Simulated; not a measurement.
Reaction (formal hydrolysis of a C–N bond): `N=C(N)S` + H₂O → `N=C(O)S` + NH₃

Computed with an electronic-structure code on PBE0-D4/def2-TZVP structures; ΔE is electronic, products minus reactants. CCSD(T)/CBS adds triple-zeta CCSD(T) − MP2 to the extrapolated MP2 energy (def2 sets, frozen cores). This one scheme is used for every species. DFT in def2-TZVPP. Each species was taken in one conformer, which may not be the lowest.

| species | r2SCANh-D4 energy (Eh) |
| --- | --- |
| `N=C(N)S` | -548.16060 |
| H₂O | -76.41866 |
| `N=C(O)S` | -568.03172 |
| NH₃ | -56.54572 |

Task: Work out ΔE.

Result: ΔE = (-568.03172) + (-56.54572) − (-548.16060) − (-76.41866) = 0.00182 Eh = +4.8 kJ/mol. CCSD(T)/CBS gives +10.0 kJ/mol.

Largest T1 diagnostic among the species: 0.014.

Leaving LDA and LC-ωPBE aside and taking each functional with its dispersion term where it has one, the values, not all of them listed here, spread over 7.5 kJ/mol, from B97M-V to revPBE-D4. LDA lies +3.1 kJ/mol from PBE without D4. In def2-TZVPP, CCSD(T) changes the Hartree–Fock value by +5.2 kJ/mol (the triples alone add +0.2 kJ/mol) and MP2 changes it by +8.7 kJ/mol.

Wall-clock times of runs on species here (3 to 8 atoms): revPBE-D4/def2-TZVPP single point (4 runs), 0.2 to 2.1 s each; PBE0-D4/def2-TZVP vibrational analysis (4 runs), 0.8 to 88 s each. They ran on 2 to 4 threads of various AMD EPYC and Intel Xeon processors (where recorded). Some hosts were shared, and the program was a development build.
